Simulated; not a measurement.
Job for the program: R-r2SCAN/def2-TZVPP on C2H2 (SMILES C#C), 2S+1 = 1, a spin state set in the input, which need not be the lowest, at the other state's geometry.

Input:
```yaml
crystal:
  periodic: [false, false, false]
  atoms:
    - {symbol: C, position_ang: [0.63885885, 0.17421162, -0.12039707]}
    - {symbol: C, position_ang: [-0.63394934, -0.18976082, -0.12282036]}
    - {symbol: H, position_ang: [1.27780307, 0.41626016, 0.73211311]}
    - {symbol: H, position_ang: [-1.30726014, -0.32296495, 0.72719143]}
basis:
  gaussian:
    orbitals: def2-TZVPP
hamiltonian:
  xc: {name: r2SCAN}
```

**Question.** What total energy does the run end on?

**Answer.** -77.2292 hartree.
